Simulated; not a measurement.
Species: CH7BN2O (charge 0, singlet). SMILES: B(N)(OC)N
Geometry from a B3LYP-D3(BJ)/def2-TZVP optimisation:
```xyz
12

C      1.9003     0.2423    -0.1613
O      0.7962    -0.4281     0.4031
B     -0.5029    -0.0908     0.0664
N     -0.7934     0.9468    -0.8639
N     -1.5283    -0.8389     0.7021
H      1.9302     0.1280    -1.2507
H      2.8078    -0.1957     0.2537
H      1.8924     1.3111     0.0807
H     -1.7289     1.2048    -1.1198
H     -0.0889     1.4901    -1.3266
H     -1.3079    -1.5679     1.3561
H     -2.5095    -0.6994     0.5502
```


Wanted: enthalpy of formation at 298 K (from the atomisation energy, B3LYP-D3(BJ)/def2-TZVP harmonic zero-point and thermal terms from the program, and the atoms' enthalpies of formation in the G2/97 table, which holds older values for B and Si; no spin-orbit terms, and no core term in the frozen-core levels), in kcal/mol. Valence correlation only, unless marked. UHF or UKS for open shells. Spin-orbit coupling is left out. Non-relativistic unless marked X2C. The coupled-cluster limit lacks core correlation, which all-electron functionals hold. CBS(X,Y): correlation extrapolated as X^-3; Hartree-Fock from the larger set.

| level | program | enthalpy of formation at 298 K (kcal/mol) |
|---|---|---|
| HF/6-31G | unnamed code | 265.1 |

Question: What does CCSD(T)/CBS(aug-cc-pVTZ,aug-cc-pVQZ) give?

Answer: -119.1 kcal/mol, so HF/6-31G differs from it by 384.2 kcal/mol.
